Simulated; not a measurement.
Born–Oppenheimer molecular dynamics of BFH4O (7 atoms, charge 0, multiplicity 1). It starts from a rough guess of a transition structure, not a stationary point.

Level of theory: UKS B3LYP-D4/def2-SVP.

```
ensemble                      : NVE (velocity Verlet)
time step                     : 0.5 fs
steps asked                   : 150
starting velocities drawn for : 300 K
seed                          : 605958
```

Frames 2.5 fs apart, positions in Å, forces in eV/Å.

Velocities at 25.0 fs (Å/ps):

```
B -2.38 7.14 -6.06
O 8.16 7.03 -2.03
H -11.31 -14.82 10.04
H 3.38 -2.70 12.40
H -45.75 80.84 -3.25
F -3.00 -12.94 5.39
H 6.30 -7.50 -23.54
```

```xyz
7
Properties=species:S:1:pos:R:3:forces:R:3 time_fs=25.0 energy_less_start_eV=-0.683 T=1349
B -0.460 -0.268 -0.038 -0.60 0.61 -1.36
O 0.800 0.713 -0.352 -0.37 2.71 0.71
H -0.893 -0.407 -1.123 -0.86 -0.02 -0.95
H -1.065 0.320 0.781 -0.59 1.00 0.68
H 1.711 0.512 -0.609 -0.04 0.01 0.31
F 0.155 -1.323 0.406 1.43 -3.30 1.51
H 0.640 1.514 0.222 1.02 -1.01 -0.90
7
Properties=species:S:1:pos:R:3:forces:R:3 time_fs=27.5 energy_less_start_eV=-0.679 T=1351
B -0.467 -0.250 -0.055 -0.19 -1.18 0.25
O 0.815 0.734 -0.355 -3.51 -0.10 0.16
H -0.945 -0.443 -1.127 -0.49 0.25 -0.61
H -1.069 0.341 0.825 0.02 0.56 -0.22
H 1.671 0.699 -0.635 3.97 -0.78 -1.44
F 0.149 -1.359 0.421 0.39 -0.95 0.46
H 0.676 1.492 0.156 -0.19 2.19 1.41
7
Properties=species:S:1:pos:R:3:forces:R:3 time_fs=30.0 energy_less_start_eV=-0.663 T=1323
B -0.476 -0.239 -0.071 -0.32 -2.15 0.84
O 0.821 0.758 -0.358 2.99 1.72 -0.87
H -1.024 -0.463 -1.164 0.26 0.49 0.45
H -1.074 0.394 0.858 0.52 -0.04 -0.99
H 1.797 0.838 -0.720 -2.80 -1.04 0.71
F 0.145 -1.399 0.438 -0.44 0.86 -0.40
H 0.709 1.568 0.151 -0.22 0.17 0.25
7
Properties=species:S:1:pos:R:3:forces:R:3 time_fs=32.5 energy_less_start_eV=-0.492 T=1064
B -0.485 -0.239 -0.083 -0.15 -2.43 1.05
O 0.837 0.787 -0.364 2.67 3.67 0.29
H -1.090 -0.456 -1.177 0.72 0.45 0.85
H -1.049 0.447 0.834 0.51 -0.33 -0.97
H 1.791 0.916 -0.774 -2.78 -1.20 0.79
F 0.139 -1.436 0.454 -0.90 1.97 -0.96
H 0.728 1.658 0.165 -0.07 -2.12 -1.04
7
Properties=species:S:1:pos:R:3:forces:R:3 time_fs=35.0 energy_less_start_eV=-0.627 T=1268
B -0.496 -0.252 -0.089 0.60 -2.40 1.20
O 0.860 0.829 -0.368 -3.26 0.11 1.85
H -1.115 -0.422 -1.145 0.63 0.13 0.29
H -0.996 0.482 0.757 0.05 -0.17 -0.15
H 1.651 0.928 -0.797 3.44 -0.33 -2.28
F 0.131 -1.467 0.467 -1.12 2.53 -1.27
H 0.742 1.643 0.129 -0.34 0.13 0.35
7
Properties=species:S:1:pos:R:3:forces:R:3 time_fs=37.5 energy_less_start_eV=-0.659 T=1313
B -0.503 -0.279 -0.089 1.66 -2.20 1.49
O 0.875 0.871 -0.368 -0.01 -2.71 -1.38
H -1.105 -0.382 -1.098 0.08 -0.33 -0.85
H -0.941 0.509 0.671 -0.49 0.24 0.91
H 1.656 0.915 -0.926 0.21 -0.03 -0.21
F 0.118 -1.490 0.475 -1.21 2.68 -1.36
H 0.736 1.641 0.116 -0.24 2.34 1.39
7
Properties=species:S:1:pos:R:3:forces:R:3 time_fs=40.0 energy_less_start_eV=-0.421 T=953
B -0.501 -0.318 -0.080 1.48 -1.15 1.54
O 0.888 0.905 -0.370 2.04 0.23 -1.57
H -1.088 -0.360 -1.097 -0.01 -0.56 -0.98
H -0.912 0.546 0.635 -0.47 -0.16 0.96
H 1.692 0.902 -1.073 -2.70 0.50 2.57
F 0.103 -1.504 0.480 -1.11 2.47 -1.25
H 0.721 1.742 0.163 0.76 -1.32 -1.27
7
Properties=species:S:1:pos:R:3:forces:R:3 time_fs=42.5 energy_less_start_eV=-0.658 T=1313
B -0.492 -0.363 -0.062 0.02 0.50 0.72
O 0.909 0.939 -0.379 -0.08 0.11 0.40
H -1.068 -0.371 -1.147 0.54 -0.55 0.15
H -0.909 0.571 0.653 -0.15 -1.07 0.34
H 1.589 0.918 -1.086 -0.41 0.71 0.72
F 0.083 -1.511 0.480 -0.67 1.76 -0.90
H 0.746 1.783 0.147 0.75 -1.46 -1.42
7
Properties=species:S:1:pos:R:3:forces:R:3 time_fs=45.0 energy_less_start_eV=-0.531 T=1126
B -0.482 -0.405 -0.041 -1.25 1.80 -0.32
O 0.927 0.972 -0.385 -2.61 -3.81 2.33
H -1.018 -0.414 -1.191 0.75 -0.39 0.86
H -0.917 0.535 0.692 0.03 -1.29 -0.05
H 1.480 0.973 -1.084 3.15 0.53 -3.80
F 0.062 -1.513 0.478 0.13 0.43 -0.23
H 0.811 1.761 0.063 -0.20 2.74 1.21
7
Properties=species:S:1:pos:R:3:forces:R:3 time_fs=47.5 energy_less_start_eV=-0.804 T=1538
B -0.479 -0.437 -0.022 -1.72 2.37 -1.16
O 0.940 0.994 -0.385 1.58 -0.76 -2.07
H -0.925 -0.480 -1.188 0.42 -0.09 0.59
H -0.924 0.427 0.731 -0.11 -0.51 0.06
H 1.501 1.059 -1.234 -1.27 0.07 1.95
F 0.041 -1.513 0.475 1.13 -1.32 0.64
H 0.872 1.860 0.024 -0.03 0.25 -0.01
7
Properties=species:S:1:pos:R:3:forces:R:3 time_fs=50.0 energy_less_start_eV=-0.529 T=1121
B -0.485 -0.457 -0.009 -1.39 1.93 -1.30
O 0.956 1.012 -0.392 1.92 3.07 -1.72
H -0.809 -0.550 -1.154 -0.19 0.30 -0.52
H -0.940 0.292 0.775 -0.54 0.72 0.48
H 1.472 1.148 -1.299 -1.62 -0.56 2.69
F 0.024 -1.517 0.474 1.91 -2.63 1.32
H 0.928 1.981 -0.008 -0.10 -2.83 -0.95
7
Properties=species:S:1:pos:R:3:forces:R:3 time_fs=52.5 energy_less_start_eV=-0.589 T=1205
B -0.499 -0.466 -0.002 -1.07 1.25 -0.59
O 0.980 1.040 -0.404 -0.44 0.43 2.03
H -0.703 -0.603 -1.149 -0.52 0.67 -1.07
H -0.986 0.194 0.844 -0.56 1.03 0.10
H 1.360 1.208 -1.231 0.98 -0.38 -2.63
F 0.012 -1.529 0.477 2.04 -2.71 1.43
H 0.978 1.957 -0.084 -0.43 -0.29 0.73
```

Of the whole run (75 fs, mean temperature of the second half 1148 K): The conserved energy stayed within 0.81 meV per atom of its start (net change -0.21 meV per atom), so the integration is sound. The system heated up, since it started high on the potential surface and ran downhill. A run of 0.075 ps of so small a system gives no equilibrium averages. The orbitals stay closed-shell, which can raise the energy where a bond breaks towards radicals; this wasn't checked here.

Run time: 6.4 min on 1 thread of Arm Neoverse V1 (shared host), peak memory 0.13 GiB.
